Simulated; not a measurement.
`NC#CF` + CH₃OH → `COC#CN` + H–F at 500 K and 1 bar (substitution at a C–F bond).

Gas-phase electronic energies from the program, PBE0-D4/def2-TZVP geometries. CCSD(T)/CBS adds triple-zeta CCSD(T) − MP2 to the extrapolated MP2 energy (def2 sets, frozen cores). This one scheme is used for every species. One conformer a species, not always the lowest.

```
 species  CCSD(T)/CBS energy (Eh)  H − E (kJ/mol)  S (J/(mol·K))
 `NC#CF`               -231.67987           129.9          318.0
   CH₃OH               -115.61712           157.0          265.4
`COC#CN`               -246.92561           248.0          378.0
     H–F               -100.39570            39.4          188.7
```

H − E and S are ideal-gas, rigid-rotor, harmonic terms from PBE0-D4/def2-TZVP, for one conformer and one mirror image of each species. 1 Eh = 2625.50 kJ/mol, R = 8.31446 J/(mol·K).

Question: By hand: ΔE, ΔH, ΔS and ΔG.

Answer: ΔE = (-246.92561) + (-100.39570) − (-231.67987) − (-115.61712) = -0.02432 Eh = -63.9 kJ/mol. Δ(H − E) = 248.0 + 39.4 − 129.9 − 157.0 = 0.5, so ΔH = -63.4 kJ/mol. ΔS = 378.0 + 188.7 − 318.0 − 265.4 = -16.7 J/(mol·K). ΔG = -63.4 − 500 × (-16.7)/1000 = -55.0 kJ/mol.

Question: By hand: the equilibrium constant, and the temperature at which ΔG would vanish if ΔH and ΔS stayed fixed.

Answer: log₁₀ K = −ΔG/(RT ln 10) = 5.7. ΔG = 0 at ΔH/ΔS = 3796 K, far beyond where these terms or the molecules hold.

ΔH outweighs TΔS. A doubt of 5 kJ/mol in ΔE shifts log₁₀ K by 0.5 here. Other conformers and mirror images would add mixing entropy, several J/(mol·K) or more a flexible species. These are equilibria of isolated gas molecules and say nothing of rates. Largest T1 diagnostic: 0.013 (customary marks: 0.02 for closed shells, 0.045 for open ones).

Wall-clock times of runs on species here (2 to 10 atoms): PBE0-D4/def2-TZVP relaxation (4 runs), 0.76 to 28 s each; PBE0-D4/def2-TZVP vibrational analysis (4 runs), 1.2 s to 2.5 min each. They ran on 2 threads of Arm Neoverse V2 or Intel Xeon 6975P-C (where recorded). Some hosts were shared with other jobs. The program was a development build.
